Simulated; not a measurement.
Results of r²SCAN (plane waves, PAW) for SnS (Pnma, No. 62).

Settings: plane-wave cutoff 560 eV, 4×8×8 k mesh (along the axes of the cell as run), Fermi–Dirac smearing 0.01 eV, scalar-relativistic PAW data made under PBE.

Cell (relaxed at this level):

```
CELL_PARAMETERS angstrom
     11.33735     0.00000     0.00000
      0.00000     3.95504     0.00000
      0.00000     0.00000     4.55686
ATOMIC_POSITIONS crystal
  S  0.84809 0.25000 0.48749
  S  0.15191 0.75000 0.51251
  S  0.65191 0.75000 0.98749
  S  0.34809 0.25000 0.01251
  Sn 0.12074 0.25000 0.13613
  Sn 0.87926 0.75000 0.86387
  Sn 0.37926 0.75000 0.63613
  Sn 0.62074 0.25000 0.36387
```

Q: Estimate the band gap, smallest direct gap on the k points sampled and Γ–Γ gap that the calculation returns.

A: 
- band gap = 1.16 eV
- smallest direct gap on the k points sampled = 1.52 eV
- Γ–Γ gap = 1.77 eV

Note: for a layered or molecular solid the relaxed cell lies over 5 % above the published volume, where the minimum can be shallow; the cell comes from a level without a dispersion term, which matters for the spacing of layers, chains or molecules; the volume lies 5 % above that of the published cell.

Spin–orbit coupling is not included.

Computed values are for the static lattice.
